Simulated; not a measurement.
Input (PBE0/def2-TZVP):

Input:
```yaml
crystal:
  periodic: [false, false, false]
  atoms:
    - {symbol: N, position_ang: [-0.00000000, -0.00000000, -0.54544247]}
    - {symbol: N, position_ang: [0.00000000, 0.00000000, 0.54544247]}
basis:
  gaussian:
    orbitals: def2-TZVP
hamiltonian:
  xc: {name: PBE0}
relax: {f_tol: 0.003, max_steps: 100}
```

End of the output:

```
reference -2978.18526609 eV, -109.4462898423 hartree; 7, 7 occupied and 55, 55 virtual orbitals, 310 factors
relax step   1: F+E_penalty+E_count = -2978.18525036 eV  Δ(F+E_penalty+E_count) = +0.000e0 eV  max|allowed force component| = 2.222e-1 eV/Å  Δτ_max = 0.0000 Å  (23 SCF iters, accepted)
these checks for a lower state are left out or cut short: starts, cluster_reference, orbital_swaps, neighbouring_geometries, increment
integrals: 0.01 GiB planned
310 factors; their error is unknown
mean field: 0.10 GiB planned
mean field evaluation 16: about -2978.1853 eV, gradient 2.5e-1 eV
mean field -2978.18540144 eV, -109.4462948164 hartree, gradient 4.7e-6 eV, S^2 0.000000; 0 other end points of the search recorded, 0 dependent functions left out
the calculation of the forces begins
reference -2978.18541716 eV, -109.4462953941 hartree; 7, 7 occupied and 55, 55 virtual orbitals, 310 factors
relax step   2: F+E_penalty+E_count = -2978.18540144 eV  Δ(F+E_penalty+E_count) = -1.511e-4 eV  max|allowed force component| = 4.101e-2 eV/Å  Δτ_max = 0.0008 Å  (28 SCF iters, accepted)
these checks for a lower state are left out or cut short: starts, cluster_reference, orbital_swaps, neighbouring_geometries, increment
integrals: 0.01 GiB planned
310 factors; their error is unknown
mean field: 0.10 GiB planned
mean field -2978.18540673 eV, -109.4462950107 hartree, gradient 4.7e-6 eV, S^2 0.000000; 0 other end points of the search recorded, 0 dependent functions left out
the calculation of the forces begins
reference -2978.18542245 eV, -109.4462955884 hartree; 7, 7 occupied and 55, 55 virtual orbitals, 310 factors
relax step   3: F+E_penalty+E_count = -2978.18540673 eV  Δ(F+E_penalty+E_count) = -5.287e-6 eV  max|allowed force component| = 1.298e-4 eV/Å  Δτ_max = 0.0001 Å  (28 SCF iters, accepted)
integrals: 0.01 GiB planned
310 factors; their error is unknown
mean field: 0.10 GiB planned
mean field evaluation 32: about -2978.1853 eV, gradient 2.5e-1 eV
mean field -2978.18540673 eV, -109.4462950107 hartree, gradient 4.7e-6 eV, S^2 0.000000; 1 other end points of the search recorded, 0 dependent functions left out
the calculation of the forces begins
reference -2978.18542245 eV, -109.4462955884 hartree; 7, 7 occupied and 55, 55 virtual orbitals, 310 factors
Total energy: -2978.18542245 eV, -109.4462955884 hartree
Atom 0 at     0.000000     0.000000    -0.544740 Å, force     0.000000    -0.000000     0.000130 eV/Å
Atom 1 at    -0.000000    -0.000000     0.544740 Å, force    -0.000000     0.000000    -0.000130 eV/Å
Dipole moment:    -0.000000    -0.000000    -0.000000 e Å
```
